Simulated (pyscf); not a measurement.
## Routes from HO–SiH₃ + HO–Zn–OH

Row 1 breaks two bonds and forms two; row 2 breaks three (O–H, Zn–O, Si–H) and forms three. Each was searched with GFN2-xTB (tblite) first. PySCF, gas phase, ωB97X-D3(BJ)/def2-SVP geometries. Energies: ωB97M-D3(BJ)/def2-TZVP, kJ/mol, from the separated reactants, singlet surface; ΔG‡ with ideal gas, 1 atm, RRHO with modes under 100 cm⁻¹ raised to 100, one conformer, R ln 2 for chiral ones without a mode under 150 cm⁻¹.

```json
[
 {"products": "H₂O + HO–Zn–O–SiH₃", "type": "four-centre exchange", "ΔE‡": "-31.2", "ΔE": "-19.9", "ΔG‡ 298 K": "–", "ΔG‡ 900 K": "–", "ν‡ (cm⁻¹)": "694i"},
 {"products": "HO–SiH₂–O–Zn–OH + H₂", "type": "multi-bond step", "ΔE‡": "39.4", "ΔE": "-116.4", "ΔG‡ 298 K": "85.7", "ΔG‡ 900 K": "190.9", "ν‡ (cm⁻¹)": "1523i"}
]
```

A dash marks a saddle under its separated products, where this table gives no free-energy barrier. Row 1: On the reactant side the descent ends in an adduct with a O–Zn contact, 57.1 kJ/mol under the separated species and 20.4 kJ/mol under the saddle at ωB97X-D3(BJ)/def2-TZVP. On the product side the descent ends in an adduct with a O–Zn contact, 63.1 kJ/mol under the separated species and 51.1 kJ/mol under the saddle at ωB97X-D3(BJ)/def2-TZVP. Row 2: On the reactant side the descent ends in an adduct with a O–Zn, O–Si contact, 71.2 kJ/mol under the separated species and 100.8 kJ/mol under the saddle at ωB97X-D3(BJ)/def2-TZVP. On the product side the descent ends in H₂ beside HO–SiH₂–O–Zn–OH, with a Si–Zn contact inside the latter molecule (not fully relaxed), 3.9 kJ/mol under the separated species and 161.5 kJ/mol under the saddle at ωB97X-D3(BJ)/def2-TZVP. 

Plain bond fissions and candidates not yet searched are not listed, and one of them may be faster. Each barrier is that of the saddle found; lower ones may exist. Elements up to Kr have no core potential and no relativistic terms here.
